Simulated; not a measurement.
Relaxed structures of C3H5S (charge +1), singlet (PBE0-D4/def2-TZVP; forces vanish, vibrations not checked; lower isomers may exist, and structures with a doubtful reference or unclear bonds are left out; Å). Computed with an electronic-structure code (basis: def2-TZVPP); correlated methods freeze the cores.

Problem. Rank them by CCSD(T) energy, lowest first, and give each one's height above the lowest. Links in brackets join atoms within 1.22 times the sum of their covalent radii (1.1 for two metals). (An estimate is asked for; the value comes from the calculation.)
A.
C₃H₅S ([CH2][C]1[CH2][SH]1), total charge +1
```
9
angstrom
C -0.5932 1.0697 -0.7798
C -0.0121 -0.1628 -0.3498
C 0.2974 -1.0788 0.5294
S 0.1234 0.0154 -2.1478
H -1.6730 1.1459 -0.8907
H -0.0612 2.0072 -0.6362
H 0.0429 -0.9196 1.5732
H 1.3438 0.5989 -2.1799
H 0.8037 -1.9953 0.2537
```
B.
C₃H₅S ([CH3][C][C][SH2]), total charge +1
```
9
angstrom
C -0.2257 0.5887 -0.5287
C 0.1739 -0.3343 0.1381
C 0.6337 -1.4191 0.9563
S -0.6475 1.7446 -1.6419
H -1.9872 1.8612 -1.4332
H -0.3622 2.8959 -0.9746
H -0.2209 -1.9595 1.3728
H 1.2350 -1.0324 1.7838
H 1.2406 -2.1112 0.3678
```
C.
C₃H₅S ([CH2][C][S][CH3]), total charge +1
```
9
angstrom
C -0.8025 1.7335 -0.7873
C 0.3512 -0.6175 -0.1074
C 0.8194 -1.3272 0.8575
S -0.1868 0.1369 -1.3835
H -1.8416 1.8010 -1.1128
H -0.2025 2.5004 -1.2792
H -0.7177 1.7904 0.2947
H 0.1744 -2.0104 1.4098
H 1.8685 -1.2549 1.1439
```
D.
C₃H₅S ([CH3][C]1[CH2][S]1), total charge +1
```
9
angstrom
C -0.5545 1.1598 -0.6523
C 0.1373 -0.0727 -0.3225
C 0.4048 -0.9765 0.7687
S 0.4213 0.1796 -1.8967
H -1.6331 1.1420 -0.7864
H -0.1144 2.1090 -0.3574
H -0.5575 -1.3138 1.1800
H 0.8718 -0.4039 1.5829
H 1.0244 -1.8235 0.4835
```

Solution. The calculation gives: D (0.0 kJ/mol), C (25.6 kJ/mol), A (40.0 kJ/mol), B (111.9 kJ/mol). Heights count from the lowest.

T1 diagnostic: at most 0.020.

For scale, one of the runs: CCSD(T)/def2-TZVPP, 205 basis functions, launched by `dft run in.yaml --threads 2 --pin off --events-out ev --progress --plain --max-ram 4352MiB`. Time: 61 s of wall clock on 2 CPU threads of an Arm Neoverse V1; the host was shared. Peak host memory: 2.6 GiB.
